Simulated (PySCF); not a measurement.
Stepwise substitution at one centre (B Cl-I). All species are isolated molecules in the gas phase. Strings in code marks are SMILES.

The S1–T1 gap (TDA) from two functionals at the same geometries (CAM-B3LYP-D3(BJ)/def2-TZVP), both in PySCF: PBE-D3(BJ)/def2-TZVP and TPSSh-D3(BJ)/def2-TZVP. Excitations are Tamm–Dancoff values on a coarser integration grid. The basis has no diffuse functions, so Rydberg states are missing or too high. Spin–orbit coupling is left out: in the iodides it mixes singlets and triplets and can shift levels by as much as the gaps shown.

| species | PBE-D3(BJ)/def2-TZVP (eV) | TPSSh-D3(BJ)/def2-TZVP (eV) |
|---|---|---|
| 0 of 3 Cl replaced by I (`ClB(Cl)Cl`) | 0.19 | 0.20 |
| 1 of 3 Cl replaced by I (`B(Cl)(I)Cl`) | 0.14 | 0.15 |
| 2 of 3 Cl replaced by I (`ClB(I)I`) | 0.15 | 0.15 |
| 3 of 3 Cl replaced by I (`IB(I)I`) | 0.15 | 0.15 |

Over these rows, the whole series, with no instability flagged (it was tested for open shells, ions and some series alone), PBE minus TPSSh-D3(BJ): mean 0.00 eV, from -0.01 eV to 0.00 eV.
